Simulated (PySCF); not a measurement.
Isomers of C4H8F2, mass 94.059 u with the commonest isotopes. Method used: PBE0-D3(BJ)/def2-SVP geometry optimisation, gas phase in PySCF 2.14.0. One conformer each, none proved a minimum here; rigid rotors.

**Question.** Order these by out-of-plane moment Σ m c² = (Ia + Ib − Ic)/2, largest first.
A. `[CH3:1][C@@H:2]([F:3])[C@@H:4]([CH3:5])[F:6]` with C1–C2–C4–C5 -169°
B. `[CH3:1][CH:2]([CH3:3])[CH:4]([F:5])[F:6]` with C1–C2–C4–F5 -61°
C. `[CH3:1][CH2:2][CH2:3][CH:4]([F:5])[F:6]` with C1–C2–C3–C4 -177°, C2–C3–C4–F5 61°

**Answer.** B (36.77 u·Å²), A (28.17 u·Å²), C (11.54 u·Å²).

**Question.** Order these by rotational constant C, smallest first.
A. `[CH3:1][CH2:2][CH2:3][CH:4]([F:5])[F:6]` with C1–C2–C3–C4 -177°, C2–C3–C4–F5 61° (CH3CH2CH2CHF2)
B. `[CH3:1][CH:2]([CH3:3])[CH:4]([F:5])[F:6]` with C1–C2–C4–F5 -61°
C. `[CH3:1][C@@H:2]([F:3])[C@@H:4]([CH3:5])[F:6]` with C1–C2–C4–C5 -169°

**Answer.** A (1528 MHz), C (2282 MHz), B (2378 MHz).

**Question.** Order these by rotational constant B, smallest first.
A. `[CH3:1][CH:2]([CH3:3])[CH:4]([F:5])[F:6]` with C1–C2–C4–F5 -61°
B. `[CH3:1][C@@H:2]([F:3])[C@@H:4]([CH3:5])[F:6]` with C1–C2–C4–C5 -169°
C. `[CH3:1][CH2:2][CH2:3][CH:4]([F:5])[F:6]` with C1–C2–C3–C4 -177°, C2–C3–C4–F5 61° (CH3CH2CH2CHF2)

**Answer.** C (1745 MHz), A (2830 MHz), B (2962 MHz).

```
              SMILES  point group  Ia (u·Å²)  Ib (u·Å²)  Ic (u·Å²)      κ  μa (D)  μb (D)  μc (D)
          CC(C)C(F)F           C1     107.49     178.60     212.54  -0.61    1.65    0.10    1.12
C[C@@H](F)[C@@H](C)F           C2     107.21     170.61     221.47  -0.44    0.00    0.00    2.31
            CCCC(F)F           C1      64.28     289.54     330.75  -0.93    1.86    0.49    0.93
```

Cost: 3 timed runs behind this (PBE0-D3(BJ)/def2-SVP geometry optimisation; inputs of 14 atoms) took 21 to 45 s of wall time each, on one thread of Arm Neoverse V1 or Arm Neoverse V2 (where recorded). Some hosts were shared, so the times are rough.
